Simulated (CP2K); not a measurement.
# B2NH5 (SMILES BNB) at B3LYP/6-31G(d) (spherical functions)

Aim: the energy change on altering one bond length of B2NH5 at B3LYP/6-31G* (spherical functions), from 2 runs. 

The calculation is run with CP2K 2026.2.

3 further runs of the same task are left out: 3 set aside as unsound or not needed. Runs told in other sessions of the task aren't counted.

## Step 1: The system as given

The species is B2NH5 (8 atoms), meant as a singlet with charge 0. SMILES: `BNB`. The coordinates come from a PBE0-D4/def2-TZVP relaxation.

Bond lengths: B1–N2 1.417 Å, N2–B3 1.417 Å, B1–H4 1.194 Å, B1–H5 1.197 Å, N2–H6 1.011 Å, B3–H7 1.197 Å, B3–H8 1.194 Å. Angles: B1–N2–B3 125.8°, B1–N2–H6 117.1°, B3–N2–H6 117.1°, N2–B1–H4 118.5°, N2–B1–H5 119.5°, N2–B3–H7 119.4°, N2–B3–H8 118.5°, H4–B1–H5 122.0°, H7–B3–H8 122.0°.

## Step 2: A single-point energy at B3LYP/6-31G(d) (spherical functions)

The input, molecule.xyz:

```xyz
8

B     -0.828200     0.654900    -0.693300
N      0.260000     0.377700     0.170800
B      0.695200    -0.910900     0.567700
H     -1.449400    -0.261400    -1.140100
H     -1.097800     1.791200    -0.954100
H      0.771000     1.169500     0.536500
H      1.631600    -1.014200     1.305600
H      0.109700    -1.864100     0.150900
```

The input, run.inp:

```
&GLOBAL
    PROJECT_NAME run
    RUN_TYPE ENERGY
    PRINT_LEVEL MEDIUM
&END GLOBAL

&FORCE_EVAL
    METHOD QUICKSTEP
    &DFT
        BASIS_SET_FILE_NAME ./6_31gs.basis
        POTENTIAL_FILE_NAME POTENTIAL
        &QS
            METHOD GAPW
            EPS_DEFAULT 1.0E-10
        &END QS
        &MGRID
            CUTOFF 280
            REL_CUTOFF 50
            NGRIDS 4
        &END MGRID
        &POISSON
            PERIODIC NONE
            POISSON_SOLVER MULTIPOLE
        &END POISSON
        &SCF
            SCF_GUESS ATOMIC
            EPS_SCF 1.0E-07
            MAX_SCF 80
            ADDED_MOS 3
            &DIAGONALIZATION
                ALGORITHM STANDARD
            &END DIAGONALIZATION
            &MIXING
                METHOD DIRECT_P_MIXING
                ALPHA 0.4
            &END MIXING
        &END SCF
        &XC
            &XC_FUNCTIONAL
                &HYB_GGA_XC_B3LYP
                &END HYB_GGA_XC_B3LYP
            &END XC_FUNCTIONAL
            &HF
                FRACTION 0.2
                &SCREENING
                    EPS_SCHWARZ 1.0E-10
                &END SCREENING
                &MEMORY
                    MAX_MEMORY 1050
                &END MEMORY
            &END HF
        &END XC
        &PRINT
            &MOMENTS
                PERIODIC F
                REFERENCE COM
                MAX_MOMENT 1
            &END MOMENTS
            &MO ON
                ENERGIES T
                OCCUPATION_NUMBERS T
                NDIGITS 6
                &EACH
                    QS_SCF 0
                &END EACH
                ADD_LAST NUMERIC
            &END MO
            &LOWDIN ON
            &END LOWDIN
            &HIRSHFELD OFF
            &END HIRSHFELD
        &END PRINT
    &END DFT
    &SUBSYS
        &CELL
            ABC 10.1 10.7 9.4
            PERIODIC NONE
        &END CELL
        &TOPOLOGY
            COORD_FILE_NAME molecule.xyz
            COORD_FILE_FORMAT XYZ
            &CENTER_COORDINATES
            &END CENTER_COORDINATES
        &END TOPOLOGY
        &KIND B
            BASIS_SET 6-31Gs
            POTENTIAL ALL
            LEBEDEV_GRID 194
            RADIAL_GRID 100
        &END KIND
        &KIND N
            BASIS_SET 6-31Gs
            POTENTIAL ALL
            LEBEDEV_GRID 194
            RADIAL_GRID 100
        &END KIND
        &KIND H
            BASIS_SET 6-31Gs
            POTENTIAL ALL
            LEBEDEV_GRID 194
            RADIAL_GRID 100
        &END KIND
    &END SUBSYS
&END FORCE_EVAL
```

On the command line:

```bash
OMP_NUM_THREADS=1 cp2k.psmp -i run.inp -o run.out
```

Log, shortened:

```text
CP2K| version string:                                       CP2K version 2026.2
[...]
 GLOBAL| Method name                                                        CP2K
[...]
 GLOBAL| Run type                                                         ENERGY
[...]
 DFT| Spin restricted Kohn-Sham (RKS) calculation                            RKS
 DFT| Multiplicity                                                             1
[...]
 DFT| Charge                                                                   0
[...]
 FUNCTIONAL| HYB_GGA_XC_B3LYP:
[...]
 QS| Method:                                                                GAPW
[...]
 QS| Density cutoff [a.u.]:                                                140.0
[...]
 QS| Relative density cutoff [a.u.]:                                        25.0
[...]
                             - Atoms:                                          8
[...]
                             - Spherical basis functions:                     52
[...]
 Number of electrons:                                                         22
[...]
     1 P_Mix/Diag. 0.40E+00    3.9     0.78223299      -107.7728444255 -1.08E+02
[...]
    14 DIIS/Diag.  0.20E-07    2.1     6.0448E-09      -107.5117773766 -9.95E-14
  *** SCF run converged in    14 steps ***
[...]
  Overlap energy of the core charge distribution:               0.00002776661226
  Self energy of the core charge distribution:                -87.35662215514540
  Core Hamiltonian energy:                                    -17.61631860987202
  Hartree energy:                                              34.49197924165654
  Exchange-correlation energy:                                 -5.53500742511907
  Hartree-Fock Exchange energy:                                -3.24283835111381
[...]
                     Mulliken Population Analysis
 #  Atom  Element  Kind  Atomic population                           Net charge
       1     B        1          4.877502                              0.122498
       2     N        2          7.447979                             -0.447979
       3     B        1          4.877095                              0.122905
       4     H        3          1.024727                             -0.024727
       5     H        3          1.035441                             -0.035441
       6     H        3          0.676617                              0.323383
       7     H        3          1.035247                             -0.035247
       8     H        3          1.025392                             -0.025392
 # Total charge                             22.000000                 -0.000000
[...]
  Dipole moment [Debye]
    X=  0.6879452E+00 Y=  0.1067420E+01 Z=  0.4935907E+00  Total=      1.3624560
 ENERGY| Total FORCE_EVAL ( QS ) energy [hartree]           -107.511777376589706
[...]
```

It took 34 s on 1 thread of Intel Xeon Platinum 8259CL at 2.50GHz (Skylake/Cascade Lake), shared host; peak memory 0.61 GiB.

## Step 3: The distorted shape

The input, molecule.xyz:

```xyz
8

B     -0.747319     0.314005    -0.615059
N      0.340881     0.036805     0.249041
B      0.776081    -1.251795     0.645941
H     -1.368519    -0.602295    -1.061859
H     -1.097800     1.791200    -0.954100
H      0.851881     0.828605     0.614741
H      1.712481    -1.355095     1.383841
H      0.190581    -2.204995     0.229141
```

The input, run.inp:

```
&GLOBAL
  PROJECT_NAME run
  RUN_TYPE ENERGY
  PRINT_LEVEL MEDIUM
&END GLOBAL

&FORCE_EVAL
  METHOD Quickstep
  &DFT
    BASIS_SET_FILE_NAME ./6_31gs.basis
    POTENTIAL_FILE_NAME POTENTIAL
    # Quickstep
    &QS
      METHOD GAPW
      EPS_DEFAULT 1.0E-10
    &END QS
    # real-space grids
    &MGRID
      CUTOFF 280
      REL_CUTOFF 50
      NGRIDS 4
    &END MGRID
    &POISSON
      PERIODIC NONE
      POISSON_SOLVER MULTIPOLE
    &END POISSON
    # SCF settings
    &SCF
      SCF_GUESS ATOMIC
      EPS_SCF 1.0E-07
      MAX_SCF 150
      ADDED_MOS 10
      &DIAGONALIZATION
        ALGORITHM STANDARD
      &END DIAGONALIZATION
      &MIXING
        METHOD DIRECT_P_MIXING
        ALPHA 0.4
      &END MIXING
    &END SCF
    # functional
    &XC
      &XC_FUNCTIONAL
        &HYB_GGA_XC_B3LYP
        &END HYB_GGA_XC_B3LYP
      &END XC_FUNCTIONAL
      # exact exchange
      &HF
        FRACTION 0.2
        &SCREENING
          EPS_SCHWARZ 1.0E-10
        &END SCREENING
        &MEMORY
          MAX_MEMORY 1050
        &END MEMORY
      &END HF
    &END XC
    &PRINT
      &MOMENTS
        PERIODIC F
        REFERENCE COM
        MAX_MOMENT 1
      &END MOMENTS
      &MO ON
        ENERGIES T
        OCCUPATION_NUMBERS T
        NDIGITS 6
        &EACH
          QS_SCF 0
        &END EACH
        ADD_LAST NUMERIC
      &END MO
      &LOWDIN ON
      &END LOWDIN
      &HIRSHFELD OFF
      &END HIRSHFELD
      &MO_MOLDEN ON
        NDIGITS 8
      &END MO_MOLDEN
    &END PRINT
  &END DFT
  # atoms, cell and kinds
  &SUBSYS
    # box in angstrom
    &CELL
      ABC 10.1 11 9.4
      PERIODIC NONE
    &END CELL
    &TOPOLOGY
      COORD_FILE_NAME molecule.xyz
      COORD_FILE_FORMAT XYZ
      &CENTER_COORDINATES
      &END CENTER_COORDINATES
    &END TOPOLOGY
    &KIND B
      BASIS_SET 6-31Gs
      POTENTIAL ALL
      LEBEDEV_GRID 194
      RADIAL_GRID 100
    &END KIND
    &KIND N
      BASIS_SET 6-31Gs
      POTENTIAL ALL
      LEBEDEV_GRID 194
      RADIAL_GRID 100
    &END KIND
    &KIND H
      BASIS_SET 6-31Gs
      POTENTIAL ALL
      LEBEDEV_GRID 194
      RADIAL_GRID 100
    &END KIND
  &END SUBSYS
&END FORCE_EVAL
```

On the command line:

```bash
OMP_NUM_THREADS=1 cp2k.psmp -i run.inp -o run.out
```

Log, shortened:

```text
CP2K| version string:                                       CP2K version 2026.2
[...]
 GLOBAL| Method name                                                        CP2K
[...]
 GLOBAL| Run type                                                         ENERGY
[...]
 DFT| Spin restricted Kohn-Sham (RKS) calculation                            RKS
 DFT| Multiplicity                                                             1
[...]
 DFT| Charge                                                                   0
[...]
 FUNCTIONAL| HYB_GGA_XC_B3LYP:
[...]
 QS| Method:                                                                GAPW
[...]
 QS| Density cutoff [a.u.]:                                                140.0
[...]
 QS| Relative density cutoff [a.u.]:                                        25.0
[...]
                             - Atoms:                                          8
[...]
                             - Spherical basis functions:                     52
[...]
 Number of electrons:                                                         22
[...]
     1 P_Mix/Diag. 0.40E+00    4.1     0.78048724      -107.6860120088 -1.08E+02
[...]
    15 DIIS/Diag.  0.32E-07    2.4     0.00000002      -107.4788376090 -5.12E-13
  *** SCF run converged in    15 steps ***
[...]
  Overlap energy of the core charge distribution:               0.00002286770590
  Self energy of the core charge distribution:                -87.35662215514540
  Core Hamiltonian energy:                                    -17.80489444126356
  Hartree energy:                                              34.66030736802350
  Exchange-correlation energy:                                 -5.47286751616320
  Hartree-Fock Exchange energy:                                -3.22475449149752
[...]
  Dipole moment [Debye]
    X=  0.9054981E+00 Y=  0.4569623E+00 Z=  0.6911296E+00  Total=      1.2273555
 ENERGY| Total FORCE_EVAL ( QS ) energy [hartree]           -107.478837608958273
[...]
```

It took 41 s on 1 thread of Intel Xeon Platinum 8259CL at 2.50GHz (Skylake/Cascade Lake), shared host; peak memory 0.66 GiB.

## Step 4: Summary of results

At B3LYP/6-31G* (spherical functions):

| quantity | value |
| --- | --- |
| first shape: total energy | -107.51178 Eh |
| first shape: dipole moment | 1.36 D |
| first shape: HOMO energy | -8.80 eV |
| first shape: LUMO energy | -1.14 eV |
| first shape: HOMO–LUMO gap | 7.67 eV |
| distorted shape: total energy | -107.47884 Eh |
| distorted shape: dipole moment | 1.23 D |
| distorted shape: HOMO energy | -8.17 eV |
| distorted shape: LUMO energy | -1.30 eV |
| distorted shape: HOMO–LUMO gap | 6.87 eV |
| energy change with the B1–H5 bond stretched from 1.197 to 1.556 Å | 0.896 eV |

What this shows: With the B1–H5 bond stretched from 1.197 to 1.556 Å the energy rises by 0.90 eV (86.5 kJ/mol). The first shape isn't relaxed at this level, so the change isn't measured from a minimum.
